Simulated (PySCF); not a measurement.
Gas-phase reaction: 2 (CH3)2SiH2 + 3 C6H6 = 2 CH3SiH2 + 4 C5H6 (cyclopentadiene)

Computed with PySCF (xtb for GFN2) and rigid-rotor harmonic-oscillator thermochemistry at 1 bar. † marks an energy on the PBE0/def2-TZVP geometry and frequencies; other levels use their own. MP2 freezes the core. Open shells (unrestricted): CH3SiH2 (multiplicity 2); the rest are closed-shell singlets. GFN2 has no spin-polarisation term. CH3SiH2: computed as isolated molecules; such fragments, hydroxides, amides, oligomers or adducts are transient or little studied in the gas. MP2 isn't extrapolated to the basis-set limit; its ΔH°(298 K) is 769.6 kJ in def2-SVP and 792.1 kJ in def2-TZVPP. The harmonic model lacks anharmonicity and excited electronic states, which grow with temperature; levels with a mode under 35 cm⁻¹ are left out. Internal rotation in (CH3)2SiH2, CH3SiH2 is treated as a harmonic vibration of one conformer, which makes the entropy rough. Warning, point group unlike the PBE0 one: C5H6 (cyclopentadiene) (GFN2-xTB).

ΔH° and ΔS° at 298 K: GFN2-xTB 620 kJ, 242 J/K; MP2/def2-TZVPP† 792 kJ, 230 J/K; PBE/def2-TZVP† 728 kJ, 230 J/K; PBE0/def2-TZVP 738 kJ, 230 J/K; r2SCAN/def2-TZVP† 763 kJ, 230 J/K.

**Question.** With the heat capacities included, give log10 K (1 bar) at 600, 1000, 1600, 1800, 2500 K from GFN2-xTB, MP2/def2-TZVPP†, PBE/def2-TZVP†, PBE0/def2-TZVP, r2SCAN/def2-TZVP†.

**Answer.** 
```
T (K)  GFN2-xTB  MP2/def2-TZVPP†  PBE/def2-TZVP†  PBE0/def2-TZVP  r2SCAN/def2-TZVP†
-----  --------  ---------------  --------------  --------------  -----------------
600       -41.4            -57.0           -51.4           -52.3              -54.4
1000      -19.9            -29.5           -26.2           -26.7              -28.0
1600       -7.9            -14.2           -12.1           -12.4              -13.2
1800       -5.8            -11.3            -9.5            -9.8              -10.5
2500       -0.9             -5.1            -3.7            -3.9               -4.5
```
